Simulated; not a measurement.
## Nudged elastic band run: BH$_{3}$O

The input (input.yaml):

```yaml
crystal:
  periodic: [false, false, false]
  atoms:
    - { symbol: B, position_ang: [0.366383, -0.015099, 0.077264] }
    - { symbol: O, position_ang: [0.562294, -0.118762, 1.399992] }
    - { symbol: H, position_ang: [-0.219948, -0.208953, 1.915456] }
    - { symbol: H, position_ang: [1.326616, 0.100886, -0.615413] }
    - { symbol: H, position_ang: [-0.737846, -0.039472, -0.380699] }
basis:
  gaussian: { orbitals: def2-TZVP }
hamiltonian:
  xc: hf
neb:
  order_check: false
  images: 7
  f_tol: 0.05
  max_iterations: 60
  final_atoms:
    - { symbol: B, position_ang: [-0.28686019, 0.00391183, -1.1821696] }
    - { symbol: O, position_ang: [0.72763468, 0.04087403, 1.13336466] }
    - { symbol: H, position_ang: [0.53320267, -0.26377046, 2.00411523] }
    - { symbol: H, position_ang: [1.65684051, -0.04950576, 1.00173537] }
    - { symbol: H, position_ang: [-1.33331867, -0.01290964, -0.56044566] }
  initial_path:
    images:
      - { positions_ang: [[0.366383, -0.015099, 0.077264], [0.562294, -0.118762, 1.399992], [-0.219948, -0.208953, 1.915456], [1.326616, 0.100886, -0.615413], [-0.737846, -0.039472, -0.380699]] }
      - { positions_ang: [[0.27513553, -0.01321334, 0.05755365], [0.6520056, -0.08569163, 1.37991514], [-0.16220899, -0.22274732, 1.85113818], [1.34277002, 0.0743465, -0.45657048], [-0.81020316, -0.03409421, -0.4354365]] }
      - { positions_ang: [[0.18388806, -0.01132768, 0.0378433], [0.74171719, -0.05262126, 1.35983829], [-0.10446998, -0.23654165, 1.78682037], [1.35892404, 0.04780701, -0.29772796], [-0.88256032, -0.02871642, -0.490174]] }
      - { positions_ang: [[0.09264059, -0.00944203, 0.01813296], [0.83142879, -0.01955089, 1.33976143], [-0.04673096, -0.25033597, 1.72250255], [1.37507806, 0.02126751, -0.13888544], [-0.95491748, -0.02333862, -0.5449115]] }
      - { positions_ang: [[0.00139312, -0.00755637, -0.00157739], [0.92114038, 0.01351948, 1.31968457], [0.01100805, -0.26413029, 1.65818474], [1.39123208, -0.00527199, 0.01995707], [-1.02727464, -0.01796083, -0.59964899]] }
      - { positions_ang: [[-0.07067021, -0.00468932, -0.29672544], [0.87276396, 0.02035812, 1.2731046], [0.1415567, -0.26404033, 1.74466736], [1.45763419, -0.01633043, 0.26540165], [-1.10378565, -0.01669803, -0.58984816]] }
      - { positions_ang: [[-0.14273354, -0.00182227, -0.5918735], [0.82438753, 0.02719675, 1.22652462], [0.27210536, -0.26395038, 1.83114998], [1.5240363, -0.02738888, 0.51084622], [-1.18029665, -0.01543523, -0.58004732]] }
      - { positions_ang: [[-0.21479687, 0.00104478, -0.88702155], [0.77601111, 0.03403539, 1.17994464], [0.40265402, -0.26386042, 1.9176326], [1.5904384, -0.03844732, 0.75629079], [-1.25680766, -0.01417243, -0.57024649]] }
      - { positions_ang: [[-0.28686019, 0.00391183, -1.1821696], [0.72763468, 0.04087403, 1.13336466], [0.53320267, -0.26377046, 2.00411523], [1.65684051, -0.04950576, 1.00173537], [-1.33331867, -0.01290964, -0.56044566]] }
```

Command:

```bash
$ dft run input.yaml --threads 1 --pin off --max-ram 2048MiB --backend cpu --events-out ev --progress --plain --runs-dir out
```

Output, in part (warnings, iteration lines, the closing report on the highest movable image, with atoms numbered from 0):

```
NEB end point (image 0): max|allowed force component| = 1.645e-2 eV/Å (the criterion of neb.relax_end_points is 1.000e-2)
NEB end point (image 8): max|allowed force component| = 1.329e-2 eV/Å (the criterion of neb.relax_end_points is 1.000e-2)
NEB iter   1: max|band force component| = 9.479e0 eV/Å  barrier→ = 7.6390 eV  barrier← = 2.8413 eV  Δτ_max = 0.2000 Å  (310 SCF iters)
NEB iter   2: max|band force component| = 4.854e0 eV/Å  barrier→ = 6.2054 eV  barrier← = 1.4077 eV  Δτ_max = 0.1908 Å  (253 SCF iters)
NEB iter   3: max|band force component| = 2.462e0 eV/Å  barrier→ = 6.0046 eV  barrier← = 1.2069 eV  Δτ_max = 0.1961 Å  (248 SCF iters)
NEB iter   4: max|band force component| = 1.719e0 eV/Å  barrier→ = 5.6587 eV  barrier← = 0.8610 eV  Δτ_max = 0.1263 Å  (243 SCF iters)
NEB iter   5: max|band force component| = 1.158e0 eV/Å  barrier→ = 5.4980 eV  barrier← = 0.7003 eV  Δτ_max = 0.1907 Å  (221 SCF iters)
NEB iter   6: max|band force component| = 1.127e0 eV/Å  barrier→ = 5.6321 eV  barrier← = 0.8344 eV  Δτ_max = 0.1987 Å  (242 SCF iters)
NEB iter   7: max|band force component| = 2.127e0 eV/Å  barrier→ = 5.7259 eV  barrier← = 0.9282 eV  Δτ_max = 0.0989 Å  (239 SCF iters)
NEB iter   8: max|band force component| = 2.208e0 eV/Å  barrier→ = 5.4801 eV  barrier← = 0.6824 eV  Δτ_max = 0.0495 Å  (228 SCF iters)
NEB iter   9: max|band force component| = 1.491e0 eV/Å  barrier→ = 5.2257 eV  barrier← = 0.4279 eV  Δτ_max = 0.1004 Å  (210 SCF iters)
NEB iter  10: max|band force component| = 1.340e0 eV/Å  barrier→ = 5.2209 eV  barrier← = 0.4232 eV  Δτ_max = 0.1004 Å  (222 SCF iters)
NEB iter  11: max|band force component| = 1.507e0 eV/Å  barrier→ = 5.2041 eV  barrier← = 0.4064 eV  Δτ_max = 0.0503 Å  (223 SCF iters)
NEB iter  12: max|band force component| = 1.963e0 eV/Å  barrier→ = 5.2438 eV  barrier← = 0.4461 eV  Δτ_max = 0.0250 Å  (203 SCF iters)
NEB iter  13: max|band force component| = 1.182e0 eV/Å  barrier→ = 5.2440 eV  barrier← = 0.4463 eV  Δτ_max = 0.0508 Å  (207 SCF iters)
NEB iter  14: max|band force component| = 1.101e0 eV/Å  barrier→ = 5.2558 eV  barrier← = 0.4581 eV  Δτ_max = 0.0505 Å  (206 SCF iters)
NEB iter  15: max|band force component| = 9.508e-1 eV/Å  barrier→ = 5.2630 eV  barrier← = 0.4653 eV  Δτ_max = 0.0913 Å  (204 SCF iters)
NEB iter  16: max|band force component| = 9.056e-1 eV/Å  barrier→ = 5.2130 eV  barrier← = 0.4153 eV  Δτ_max = 0.0995 Å  (209 SCF iters)
NEB iter  17: max|band force component| = 1.062e0 eV/Å  barrier→ = 5.0950 eV  barrier← = 0.2972 eV  Δτ_max = 0.1900 Å  (217 SCF iters)
NEB iter  18: max|band force component| = 1.421e0 eV/Å  barrier→ = 5.0540 eV  barrier← = 0.2563 eV  Δτ_max = 0.1632 Å  (234 SCF iters)
NEB iter  19: max|band force component| = 1.651e0 eV/Å  barrier→ = 5.0683 eV  barrier← = 0.2706 eV  Δτ_max = 0.1817 Å  (227 SCF iters)
NEB iter  20: max|band force component| = 1.348e0 eV/Å  barrier→ = 5.1169 eV  barrier← = 0.3192 eV  Δτ_max = 0.2000 Å  (220 SCF iters)
NEB iter  21: max|band force component| = 2.200e0 eV/Å  barrier→ = 5.0582 eV  barrier← = 0.2605 eV  Δτ_max = 0.1306 Å  (226 SCF iters)
NEB iter  22: max|band force component| = 1.548e0 eV/Å  barrier→ = 5.1282 eV  barrier← = 0.3305 eV  Δτ_max = 0.1984 Å  (224 SCF iters)
NEB iter  23: max|band force component| = 2.798e0 eV/Å  barrier→ = 5.0989 eV  barrier← = 0.3012 eV  Δτ_max = 0.0973 Å  (221 SCF iters)
NEB iter  24: max|band force component| = 1.576e0 eV/Å  barrier→ = 5.1385 eV  barrier← = 0.3408 eV  Δτ_max = 0.1395 Å  (224 SCF iters)
NEB iter  25: max|band force component| = 1.239e0 eV/Å  barrier→ = 5.1339 eV  barrier← = 0.3361 eV  Δτ_max = 0.2000 Å  (219 SCF iters)
NEB iter  26: max|band force component| = 3.146e0 eV/Å  barrier→ = 5.1495 eV  barrier← = 0.3518 eV  Δτ_max = 0.1015 Å  (219 SCF iters)
NEB iter  27: max|band force component| = 4.430e0 eV/Å  barrier→ = 5.1232 eV  barrier← = 0.3255 eV  Δτ_max = 0.1004 Å  (223 SCF iters)
NEB iter  28: max|band force component| = 2.748e0 eV/Å  barrier→ = 5.0938 eV  barrier← = 0.2960 eV  Δτ_max = 0.2000 Å  (234 SCF iters)
NEB iter  29: max|band force component| = 1.246e0 eV/Å  barrier→ = 5.6774 eV  barrier← = 0.8797 eV  Δτ_max = 0.1994 Å  (244 SCF iters)
NEB iter  30: max|band force component| = 1.166e1 eV/Å  barrier→ = 6.4316 eV  barrier← = 1.6339 eV  Δτ_max = 0.1014 Å  (245 SCF iters)
NEB iter  31: max|band force component| = 1.856e0 eV/Å  barrier→ = 5.5325 eV  barrier← = 0.7348 eV  Δτ_max = 0.2000 Å  (239 SCF iters)
NEB iter  32: max|band force component| = 3.264e0 eV/Å  barrier→ = 5.8331 eV  barrier← = 1.0354 eV  Δτ_max = 0.0785 Å  (241 SCF iters)
NEB iter  33: max|band force component| = 1.550e0 eV/Å  barrier→ = 5.5619 eV  barrier← = 0.7642 eV  Δτ_max = 0.0789 Å  (212 SCF iters)
NEB iter  34: max|band force component| = 1.080e0 eV/Å  barrier→ = 5.4651 eV  barrier← = 0.6674 eV  Δτ_max = 0.0684 Å  (209 SCF iters)
NEB iter  35: max|band force component| = 6.125e-1 eV/Å  barrier→ = 5.5177 eV  barrier← = 0.7200 eV  Δτ_max = 0.0956 Å  (215 SCF iters)
NEB iter  36: max|band force component| = 5.873e-1 eV/Å  barrier→ = 5.5996 eV  barrier← = 0.8019 eV  Δτ_max = 0.0459 Å  (239 SCF iters)
NEB iter  37: max|band force component| = 7.236e-1 eV/Å  barrier→ = 5.5814 eV  barrier← = 0.7837 eV  CI = image 4  Δτ_max = 0.1011 Å  (215 SCF iters)
NEB iter  38: max|band force component| = 1.747e0 eV/Å  barrier→ = 5.5921 eV  barrier← = 0.7944 eV  CI = image 4  Δτ_max = 0.0499 Å  (217 SCF iters)
NEB iter  39: max|band force component| = 4.595e-1 eV/Å  barrier→ = 5.5998 eV  barrier← = 0.8021 eV  CI = image 4  Δτ_max = 0.0308 Å  (217 SCF iters)
NEB iter  40: max|band force component| = 3.116e-1 eV/Å  barrier→ = 5.5995 eV  barrier← = 0.8018 eV  CI = image 4  Δτ_max = 0.0090 Å  (218 SCF iters)
NEB iter  41: max|band force component| = 7.397e-2 eV/Å  barrier→ = 5.5992 eV  barrier← = 0.8015 eV  CI = image 4  Δτ_max = 0.0081 Å  (220 SCF iters)
NEB iter  42: max|band force component| = 3.739e-2 eV/Å  barrier→ = 5.5991 eV  barrier← = 0.8014 eV  CI = image 4  Δτ_max = 0.0000 Å  (610 SCF iters)
Total energy: -2752.86086209 eV, -101.1657707256 hartree
Atom 0 at     0.126826     0.085303    -0.379456 Å, force     0.006290    -0.004816    -0.004361 eV/Å
Atom 1 at     0.630468     0.173301     1.083503 Å, force     0.013322    -0.002076    -0.004577 eV/Å
Atom 2 at     0.244167    -0.384530     1.753356 Å, force    -0.000095    -0.001938    -0.001348 eV/Å
Atom 3 at     1.361427    -0.158264     0.337178 Å, force    -0.018875     0.007281     0.008446 eV/Å
Atom 4 at    -1.065389     0.002790    -0.397981 Å, force    -0.000642     0.001549     0.001839 eV/Å
Dipole moment:    -0.174562    -0.253869     0.688174 e Å
```

The forces met the threshold. Neighbouring images differ by up to 2.4 eV, so the band resolves the path poorly. A vibrational analysis at the climbing image gives one clearly imaginary mode, 1842i cm⁻¹: a first-order saddle point. The orbitals stay closed-shell, which can raise the energy where a bond breaks towards radicals; this wasn't checked here.

Final band (atoms are numbered from 1 in the order of the input):

```tsv
image	path coordinate (Å)	energy (kcal/mol)	B1–O2 (Å)	B1–H4 (Å)	O2–H4 (Å)
0	0.00	0.0	1.34	1.19	2.17
1	0.39	7.6	1.34	1.18	2.05
2	0.79	30.6	1.36	1.18	1.85
3	1.18	85.9	1.43	1.25	1.48
4	1.58	129.1	1.55	1.45	1.10
5	1.99	115.9	1.66	1.90	0.95
6	2.40	111.4	1.73	2.30	0.94
7	2.81	111.1	2.17	2.66	0.94
8	3.22	110.6	2.53	2.92	0.94
```

The run took 95 s on 1 thread of Intel(R) Xeon(R) Platinum 8488C (Sapphire Rapids), on a shared host, peak memory 0.13 GiB.
